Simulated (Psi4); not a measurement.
# M06-2X/def2-TZVPPD run of BF (SMILES [B]F)

What is the vertical electron affinity of BF at M06-2X/def2-TZVPPD? 

Program for the calculation: Psi4 1.11.

### 1 Starting point

BF has 2 atoms, charge 0, and is taken as a singlet. As SMILES, `[B]F`. The shape is that of a PBE0-D4/def2-TZVP optimisation.

Bond lengths: B1–F2 1.263 Å.

### 2 Energy and forces at M06-2X/def2-TZVPPD

Contents of bf.py:

```python
import psi4

psi4.set_memory(2200000000)
psi4.set_num_threads(1)
psi4.set_output_file('psi4.out', False)

m = psi4.geometry("""
B      0.000000     0.000000    -0.009350
F      0.000000     0.000000     1.253740
symmetry c1
""")

psi4.set_options({
    'basis': 'def2-TZVPPD',
    'reference': 'rks',
    'puream': True,
    'e_convergence': 1e-09,
    'd_convergence': 1e-08,
    'scf_type': 'pk',
    'dft_radial_points': 99,
    'dft_spherical_points': 590,
})

e_tot, wfn = psi4.gradient("m06-2x", return_wfn=True)
psi4.oeprop(wfn, "MAYER_INDICES", "MULLIKEN_CHARGES", "DIPOLE")
print('gradient / Eh bohr^-1')
print(e_tot.np.round(6))
print(f'energy = {wfn.energy():.10f} Eh')
```

The run is started by

```sh
$ python bf.py
```

psi4.out:

```text
[...]
  Running in c1 symmetry.
[...]
  Nuclear repulsion =   18.852951476260600
[...]
  Multiplicity = 1
[...]
  Nalpha       = 7
  Nbeta        = 7
[...]
    Number of basis functions: 77
[...]
   @RKS iter   1:  -124.65680193760598   -5.36852e-01   3.29798e-03 DIIS/ADIIS
[...]
   @RKS iter   9:  -124.67659531827454   -1.71951e-12   2.91364e-09 DIIS
[...]
    Orbital Energies [Eh]
    ---------------------
    Doubly Occupied:
       1A    -25.328961     2A     -7.150025     3A     -1.442579
       4A     -0.719497     5A     -0.624323     6A     -0.624323
       7A     -0.337252
[...]
  @RKS Final Energy:  -124.67659531827454
   => Energetics <=
    Nuclear Repulsion Energy =             18.8529514762605999
    One-Electron Energy =                -208.8951612277845697
    Two-Electron Energy =                  72.2746720626491168
    DFT Exchange-Correlation Energy =      -6.9090576293996930
    Empirical Dispersion Energy =           0.0000000000000000
    VV10 Nonlocal Energy =                  0.0000000000000000
    Total Energy =                       -124.6765953182745363
[...]
  -Total Gradient:
     Atom            X                  Y                   Z
    ------   -----------------  -----------------  -----------------
       1        0.000000000002     0.000000000002    -0.001144416137
       2       -0.000000000002    -0.000000000002     0.001195678210
[...]
 Multipole Moments:
 ------------------------------------------------------------------------------------
     Multipole            Electronic (a.u.)      Nuclear  (a.u.)        Total (a.u.)
 ------------------------------------------------------------------------------------
 L = 1.  Multiply by 2.5417464519 to convert [e a0] to [Debye]
 Dipole X            :          0.0000000            0.0000000            0.0000000
 Dipole Y            :          0.0000000            0.0000000            0.0000000
 Dipole Z            :          0.0154773            0.3254674            0.3409447
 Magnitude           :                                                    0.3409447
[...]
  Mulliken Charges: (a.u.)
   Center  Symbol    Alpha    Beta     Spin     Total
       1     B     2.44787  2.44787  0.00000  0.10425
       2     F     4.55213  4.55213  0.00000 -0.10425
   Total alpha =  7.00000, Total beta =  7.00000, Total charge = -0.00000
  Mayer Bond Indices:
[...]
```

Standard output:

```text
gradient / Eh bohr^-1
[[ 0.        0.       -0.001144]
 [-0.       -0.        0.001196]]
energy = -124.6765953183 Eh
```

Run time: 22 s. Hardware: 1 thread of Intel Xeon at 2.50GHz (Skylake/Cascade Lake), shared host; peak memory 0.88 GiB.

### 3 The doublet anion: the energy at UM06-2X/def2-TZVPPD

Contents of job.in:

```
memory 2.2 GB

molecule m {
  -1 2
  B      0.000000     0.000000    -0.009350
  F      0.000000     0.000000     1.253740
  units angstrom
  symmetry c1
  no_reorient
  no_com
}

set reference uks
set puream true
set e_convergence 1e-09
set d_convergence 1e-08
set scf_type pk
set dft_radial_points 99
set dft_spherical_points 590
set maxiter 100

energy("m06-2x/def2-TZVPPD")
```

The run is started by

```sh
$ psi4 job.in job.out -n 1
```

job.out:

```text
[...]
  Running in c1 symmetry.
[...]
  Nuclear repulsion =   18.852951476260600
[...]
  Multiplicity = 2
[...]
  Nalpha       = 8
  Nbeta        = 7
[...]
    Number of basis functions: 77
[...]
   @UKS iter   1:  -124.52727404565510   -4.07324e-01   5.12276e-03 ADIIS/DIIS
[...]
   @UKS iter  12:  -124.63165539363641   -5.92308e-11   9.97324e-09 DIIS
[...]
   @S^2 Observed:                7.551444090E-01
[...]
    Orbital Energies [Eh]
    ---------------------
    Alpha Occupied:
       1A    -25.056178     2A     -6.853419     3A     -1.179493
       4A     -0.460764     5A     -0.379283     6A     -0.364923
       7A     -0.087693     8A      0.090412
    Alpha Virtual:
       9A      0.172036    10A      0.207330    11A      0.215709
      12A      0.274562    13A      0.286358    14A      0.295860
      15A      0.308214    16A      0.309120    17A      0.340319
      18A      0.351366    19A      0.370742    20A      0.415622
      21A      0.438640    22A      0.445130    23A      0.504071
      24A      0.634444    25A      0.707741    26A      0.711671
[...]
  @UKS Final Energy:  -124.63165539363641
   => Energetics <=
    Nuclear Repulsion Energy =             18.8529514762605999
    One-Electron Energy =                -212.5864275842604343
    Two-Electron Energy =                  76.1142944723570452
    DFT Exchange-Correlation Energy =      -7.0124737579936260
    Empirical Dispersion Energy =           0.0000000000000000
    VV10 Nonlocal Energy =                  0.0000000000000000
    Total Energy =                       -124.6316553936364073
[...]
 Multipole Moments:
 ------------------------------------------------------------------------------------
     Multipole            Electronic (a.u.)      Nuclear  (a.u.)        Total (a.u.)
 ------------------------------------------------------------------------------------
 L = 1.  Multiply by 2.5417464519 to convert [e a0] to [Debye]
 Dipole X            :          0.0000000            0.0000000            0.0000000
 Dipole Y            :          0.0000000            0.0000000            0.0000000
 Dipole Z            :        -20.6496903           21.2346824            0.5849921
 Magnitude           :                                                    0.5849921
[...]
```

It took 32 s on 1 thread of Intel Xeon at 2.50GHz (Skylake/Cascade Lake), shared host; peak memory 0.87 GiB.

### 4 What came out

At M06-2X/def2-TZVPPD:

```
                                         quantity          value
                         singlet BF: total energy  -124.67660 Eh
                        singlet BF: dipole moment         0.87 D
                          singlet BF: HOMO energy       -9.18 eV
                          singlet BF: LUMO energy       -0.09 eV
                        singlet BF: HOMO–LUMO gap        9.09 eV
             singlet BF: largest force on an atom     0.061 eV/Å
                      doublet anion: total energy  -124.63166 Eh
doublet anion: HOMO energy (highest over α and β)        2.46 eV
 doublet anion: LUMO energy (lowest over α and β)        3.96 eV
                              doublet anion: ⟨S²⟩          0.755
vertical electron affinity (to the doublet anion)      -1.223 eV
```

**Reading.** The anion lies 1.22 eV (28 kcal/mol) above the neutral: the electron isn't bound at this level, and such a value depends on the basis. The HOMO (doublet anion) lies at positive energy, 2.46 eV; only total energies tell whether the electron is bound.
